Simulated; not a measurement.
We consider rock-salt VC, described by HSE06-D3(BJ) (plane waves, PAW).

The run printed, among other lines:

```
WARN output.stress: scf.exx.energy_threshold = 1e-6 eV is looser than the 2e-8 eV advised for a stress under a hybrid functional (1e-8 eV for each atom of the …
Crystal: 2 atoms, lattice volume = 17.223 Å³
Basis set: ecut = 460 eV, 387 PW (Γ), exchange–correlation on 48×48×48 points (8 copies of the dense FFT grid, shifted against one another)
Bands: 13, of which v1, the nominal top of the filled ones, is band 9 counted from 1 (8 counted from 0)
Symmetry: 48 space group operations
Space group: Fm-3m (ITA 225), of the structure as read, at distance tolerance 2.6e-5 Å
k-points: 72 of 1728
SCF iter   1: F=—  HF=-3165.359080 eV  |F-HF|=—  |Δ(HF+E_count)|=         —  Δρ=2.53e-3  dr2=2.43e-4
SCF iter   2: F=—  HF=-3165.359402 eV  |F-HF|=—  |Δ(HF+E_count)|=   3.22e-4  Δρ=1.36e-3  dr2=7.85e-5
  ...
SCF 1 converged in 6 iterations: F = -3165.359539 eV  dr2 = 4.76e-11
Crystal: 2 atoms, lattice volume = 17.223 Å³
Initial density: handed on by an earlier stage of this run
Crystal: 2 atoms, lattice volume = 17.223 Å³
SCF iter   6: F=—  HF=-3164.040046 eV  |F-HF|=—  |Δ(HF+E_count)|=   1.74e-9  Δρ=1.31e-6  dr2=2.62e-10
SCF iter   7: F=-3164.040046 eV  HF=-3164.040046 eV  |F-HF|=4.55e-13  |Δ(HF+E_count)|=  5.28e-11  Δρ=7.79e-8  dr2=3.23e-11
SCF 3 converged in 7 iterations: F = -3164.040046 eV  dr2 = 3.23e-11
Free energy (F): -3164.040046 eV
Internal energy: -3164.030492 eV  (E = F + TS)
E sigma→0 (E₀):  -3164.035269 eV
Fermi energy:    18.473063 eV
--- Forces (eV/Å), atoms counted from 1 ---
  atom   1  V     -0.00000000     0.00000000     0.00000000
  atom   2  C      0.00000000    -0.00000000    -0.00000000
--- Stress (GPa, compression-positive) ---
       -8.701769      -0.000000       0.000000
       -0.000000      -8.701769      -0.000000
        0.000000       0.000000      -8.701769
  P = ⅓ Tr σ = -8.7018 GPa (-87.018 kbar)
```

Problem. Write an input file that could have produced this run (the log leaves some choices open).

Solution. Several could match; the one computed here: 
Input:
```yaml
crystal:
  lattice:
    - [0.0, 2.0497299658, 2.0497299658]
    - [2.0497299658, 0.0, 2.0497299658]
    - [2.0497299658, 2.0497299658, 0.0]
  atoms:
    - { symbol: V, position: [0.0, 0.0, 0.0] }
    - { symbol: C, position: [0.5, 0.5, 0.5] }
basis:
  ecutwfc: 460
  ecutrho_ratio: 4
  xc_grid: 2
kpoints:
  mp_grid: { grid: [12, 12, 12] }
hamiltonian:
  xc: hse06
  dispersion: d3bj
  pseudopotentials: { kind: paw }
scf:
  occupations: { method: fermi_dirac, width: 0.05 }
  convergence: { dr2_threshold: 0.0000000002 }
output:
  forces: true
  stress: true
  eigenvalues: true
```

The cell is one volume of an energy–volume scan, off the minimum.

The PAW data were made under PBE.

Note: the run has no spin polarisation, so it can have missed a magnetic state.

It cost about 3 core-minutes (a rough figure) of CPU time.
